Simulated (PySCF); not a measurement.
Species: C3H5F.
Bonds: F1–C2, C2–C3, C3–C4, C2–C4. Hydrogens: H5 on C2; H6, H7 on C3; H8, H9 on C4.

Computed by this run: PBE0-D3(BJ)/def2-TZVP geometry optimisation, gas phase (PySCF 2.14.0); density fitting, grid level 2; the optimiser is geomeTRIC in internal coordinates, started from a GFN2-xTB structure with every atom displaced at random (about 0.01 Å).

Step 0: E = -5904.3373 eV
```
atom  x, y, z in Å  |  force x, y, z in eV/Å
F1      1.0984   -0.6861    1.4501   -0.385   0.284  -0.708
C2      0.7815   -0.1776    0.1954    0.409  -0.574   0.388
C3     -0.5199   -0.5886   -0.4365    0.785   0.328   0.973
C4     -0.2923    0.8153    0.0958   -0.898   0.390   0.333
H5      1.6943   -0.0856   -0.3951   -0.298   0.006   0.035
H6     -0.5282   -0.7623   -1.4867   -0.040  -0.079  -0.649
H7     -1.1300   -1.2506    0.1570   -0.141  -0.029   0.070
H8     -0.2004    1.6247   -0.6230    0.092  -0.068   0.096
H9     -0.8470    1.0942    1.0103    0.477  -0.259  -0.539
```

Step 1: E = -5904.3529 eV
```
atom  x, y, z in Å  |  force x, y, z in eV/Å
F1      1.0136   -0.7064    1.4256    0.264   0.046   0.104
C2      0.7998   -0.1729    0.1875   -0.475  -0.139  -0.014
C3     -0.4892   -0.5826   -0.4353    0.253   0.182  -0.198
C4     -0.2883    0.8255    0.0834   -0.504  -0.146   0.408
H5      1.7140   -0.0673   -0.3769    0.102  -0.010  -0.081
H6     -0.5898   -0.7823   -1.4974    0.191   0.091   0.081
H7     -1.0666   -1.2301    0.2009   -0.234  -0.136   0.082
H8     -0.1969    1.6386   -0.6188    0.078   0.094  -0.110
H9     -0.8401    1.0607    0.9983    0.326   0.018  -0.271
```

Problem. Estimate the geometry and energy of step 2. (The exact step hangs on the optimiser's Hessian estimate; all steps are aligned on step 1, rigid shifts and turns removed.)

Solution. E = -5904.3776 eV, largest force 0.142 eV/Å
```
atom  x, y, z in Å  |  force x, y, z in eV/Å
F1      1.0407   -0.6899    1.4350    0.070   0.016  -0.029
C2      0.7889   -0.1783    0.1921   -0.080  -0.035   0.022
C3     -0.4933   -0.5876   -0.4342    0.015   0.014   0.140
C4     -0.3011    0.8190    0.0886   -0.099  -0.033  -0.056
H5      1.7000   -0.0709   -0.3842   -0.017  -0.008  -0.034
H6     -0.5639   -0.7695   -1.4987    0.111   0.021  -0.003
H7     -1.0944   -1.2409    0.1864   -0.063   0.003  -0.070
H8     -0.1954    1.6313   -0.6192    0.027  -0.002  -0.004
H9     -0.8249    1.0701    1.0014    0.037   0.023   0.033
```

The energy changes by -0.0247 eV. The first-order estimate −F·Δx gives -0.0378 eV and the mean of the old and new forces, exact on a quadratic surface, -0.0247 eV. The step makes an angle of 58° with the force vector and moves no atom by more than 0.033 Å.

What follows is the cost of the whole optimisation. Time: 49 s; peak memory 0.66 GiB. Hardware: an Arm Neoverse V1 with one thread (shared host).
